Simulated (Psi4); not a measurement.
# SiO (SMILES O=[Si]): B3LYP/6-31G(d) (spherical functions)

What is the vertical ionisation energy of SiO at B3LYP/6-31G* (spherical functions)? 

The calculation is run with Psi4 1.11.

5 further runs of the same task are left out: 4 that didn't finish, 1 set aside as unsound or not needed.

## 1. The molecule

SiO: 2 atoms, total charge 0, spin state singlet. SMILES: `O=[Si]`. The coordinates come from a PBE0-D4/def2-TZVP relaxation.

Bond lengths: O1–Si2 1.509 Å.

## 2. Energy and forces at B3LYP/6-31G(d) (spherical functions)

Input file job.json:

```json
{
  "schema_name": "qcschema_input",
  "schema_version": 1,
  "molecule": {
    "schema_name": "qcschema_molecule",
    "schema_version": 2,
    "symbols": ["O", "Si"],
    "geometry": [-1.21074753, 0.4374716, -0.61227126, 1.21074753, -0.4374716, 0.61227126],
    "molecular_charge": 0,
    "molecular_multiplicity": 1,
    "fix_symmetry": "c1",
    "fix_com": true,
    "fix_orientation": true
  },
  "driver": "gradient",
  "model": {
    "method": "b3lyp",
    "basis": "6-31G*"
  },
  "keywords": {
    "puream": true,
    "e_convergence": 1e-09,
    "d_convergence": 1e-08,
    "scf_type": "pk",
    "dft_radial_points": 99,
    "dft_spherical_points": 590
  }
}
```

Started as:

```sh
$ psi4 --qcschema job.json -n 1 --memory 1600MB
```

stdout:

```text
[...]
  Running in c1 symmetry.
[...]
  Nuclear repulsion =   39.283332356482084
[...]
  Multiplicity = 1
[...]
  Nalpha       = 11
  Nbeta        = 11
[...]
    Number of basis functions: 32
[...]
   @RKS iter   1:  -364.42160937848007   -2.63110e-01   2.55937e-02 ADIIS/DIIS
[...]
   @RKS iter  11:  -364.71631596652537   -1.13687e-13   1.29658e-09 DIIS
[...]
    Orbital Energies [Eh]
    ---------------------
    Doubly Occupied:
       1A    -66.149716     2A    -19.134390     3A     -5.311883
       4A     -3.670772     5A     -3.670772     6A     -3.665202
       7A     -0.942882     8A     -0.436086     9A     -0.331766
      10A     -0.331766    11A     -0.308938
[...]
  @RKS Final Energy:  -364.71631596652537
   => Energetics <=
    Nuclear Repulsion Energy =             39.2833323564820844
    One-Electron Energy =                -583.1041052571914634
    Two-Electron Energy =                 202.8862855963197092
    DFT Exchange-Correlation Energy =     -23.7818286621357728
    Empirical Dispersion Energy =           0.0000000000000000
    VV10 Nonlocal Energy =                  0.0000000000000000
    Total Energy =                       -364.7163159665254284
[...]
 Multipole Moments:
 ------------------------------------------------------------------------------------
     Multipole            Electronic (a.u.)      Nuclear  (a.u.)        Total (a.u.)
 ------------------------------------------------------------------------------------
 L = 1.  Multiply by 2.5417464519 to convert [e a0] to [Debye]
 Dipole X            :         -6.3979886            7.2644852            0.8664966
 Dipole Y            :          2.3117440           -2.6248296           -0.3130856
 Dipole Z            :         -3.2354429            3.6736276            0.4381846
 Magnitude           :                                                    1.0202179
[...]
  -Total Gradient:
     Atom            X                  Y                   Z
    ------   -----------------  -----------------  -----------------
       1        0.016007732314    -0.005783970724     0.008095060441
       2       -0.016006785970     0.005783628788    -0.008094581877
[...]
```

The result, in JSON:

```text
{
 "driver": "gradient",
 "model": {
  "method": "b3lyp",
  "basis": "6-31G*"
 },
 "success": true,
 "return_result": [0.016007732314016143, -0.005783970724170889, 0.008095060440646562, -0.016006785970473336, 0.005783628787832923, -0.008094581876907897],
 "properties": {
  "calcinfo_nbasis": 32,
  "calcinfo_nmo": 32,
  "calcinfo_nalpha": 11,
  "calcinfo_nbeta": 11,
  "calcinfo_natom": 2,
  "nuclear_repulsion_energy": 39.283332356482084,
  "return_energy": -364.71631596652537,
  "return_gradient": [0.016007732314016143, -0.005783970724170889, 0.008095060440646562, -0.016006785970473336, 0.005783628787832923, -0.008094581876907897],
  "scf_one_electron_energy": -583.1041052571915,
  "scf_two_electron_energy": 202.8862855963197,
  "scf_xc_energy": -23.781828662135773,
  "scf_dipole_moment": [0.8664965627115491, -0.31308561718388006, 0.4381846166038099],
  "scf_total_energy": -364.71631596652537,
  "scf_total_gradient": [0.016007732314016143, -0.005783970724170889, 0.008095060440646562, -0.016006785970473336, 0.005783628787832923, -0.008094581876907897],
  "scf_iterations": 11
 }
}
```

It took 4.5 s on 1 thread of Intel Xeon Platinum 8223CL at 3.00GHz (Skylake/Cascade Lake), shared host; peak memory 0.31 GiB.

## 3. The doublet cation: a single-point energy at UB3LYP/6-31G(d) (spherical functions)

Input file osi.xyz:

```xyz
2
OSi
O     -0.640700     0.231500    -0.324000
Si     0.640700    -0.231500     0.324000
```

Input file osi_ase.py:

```python
import numpy as np
from ase.calculators.psi4 import Psi4
from ase.io import read

a = read('osi.xyz')
calc = Psi4(atoms=a, method='b3lyp', basis='6-31G*', memory='1600MB', num_threads=1, charge=1, multiplicity=2, label='calc', reference='uks')
calc.psi4.set_options({'puream': True, 'e_convergence': 1e-09, 'd_convergence': 1e-08, 'scf_type': 'pk', 'dft_radial_points': 99, 'dft_spherical_points': 590, 'maxiter': 100})
a.calc = calc

print(f'energy: {a.get_potential_energy():.6f} eV')
```

Started as:

```sh
$ python osi_ase.py
```

calc.dat:

```text
[...]
  Running in c1 symmetry.
[...]
  Nuclear repulsion =   39.283332351226669
[...]
  Multiplicity = 2
[...]
  Nalpha       = 11
  Nbeta        = 10
[...]
    Number of basis functions: 32
[...]
   @UKS iter   1:  -363.96511276139148    1.93387e-01   2.48998e-02 DIIS/ADIIS
[...]
   @UKS iter  13:  -364.29754784981833   -2.04636e-12   2.44800e-09 DIIS
[...]
   @S^2 Observed:                7.577219248E-01
[...]
    Orbital Energies [Eh]
    ---------------------
    Alpha Occupied:
       1A    -66.544354     2A    -19.497461     3A     -5.693375
       4A     -4.052248     5A     -4.050787     6A     -4.050787
       7A     -1.297958     8A     -0.791418     9A     -0.661044
      10A     -0.659284    11A     -0.659284
    Alpha Virtual:
      12A     -0.367051    13A     -0.367051    14A     -0.225318
      15A     -0.067793    16A     -0.000727    17A     -0.000727
      18A      0.084142    19A      0.241438    20A      0.241439
      21A      0.294239    22A      0.294239    23A      0.576556
      24A      0.700306    25A      0.700306    26A      0.791479
[...]
  @UKS Final Energy:  -364.29754784981833
   => Energetics <=
    Nuclear Repulsion Energy =             39.2833323512266688
    One-Electron Energy =                -575.2811254426235337
    Two-Electron Energy =                 195.2133925109008317
    DFT Exchange-Correlation Energy =     -23.5131472693223316
    Empirical Dispersion Energy =           0.0000000000000000
    VV10 Nonlocal Energy =                  0.0000000000000000
    Total Energy =                       -364.2975478498183293
[...]
 Multipole Moments:
 ------------------------------------------------------------------------------------
     Multipole            Electronic (a.u.)      Nuclear  (a.u.)        Total (a.u.)
 ------------------------------------------------------------------------------------
 L = 1.  Multiply by 2.5417464519 to convert [e a0] to [Debye]
 Dipole X            :          1.4055424            0.0062444            1.4117869
 Dipole Y            :         -0.5078556           -0.0022563           -0.5101118
 Dipole Z            :          0.7107784            0.0031578            0.7139362
 Magnitude           :                                                    1.6622458
[...]
```

Standard output:

```text
energy: -9913.041202 eV
```

Run time: 6.3 s. Hardware: 1 thread of Intel Xeon Platinum 8223CL at 3.00GHz (Skylake/Cascade Lake), shared host; peak memory 0.31 GiB.

## 4. Results

At B3LYP/6-31G* (spherical functions):

```
                                          quantity          value
                         singlet SiO: total energy  -364.71632 Eh
                        singlet SiO: dipole moment         2.59 D
                          singlet SiO: HOMO energy       -8.41 eV
                          singlet SiO: LUMO energy       -1.84 eV
                        singlet SiO: HOMO–LUMO gap        6.56 eV
             singlet SiO: largest force on an atom     0.969 eV/Å
                      doublet cation: total energy  -364.29755 Eh
doublet cation: HOMO energy (highest over α and β)      -17.55 eV
 doublet cation: LUMO energy (lowest over α and β)      -14.42 eV
                              doublet cation: ⟨S²⟩          0.758
vertical ionisation energy (to the doublet cation)      11.395 eV
```

**Reading.** The vertical ionisation energy comes to 11.40 eV (1099 kJ/mol). The largest force (singlet SiO) is 0.97 eV/Å: the shape isn't a stationary point for this species at this level. −ε(HOMO) before ionisation, 8.41 eV, is 2.99 eV below this ionisation energy.
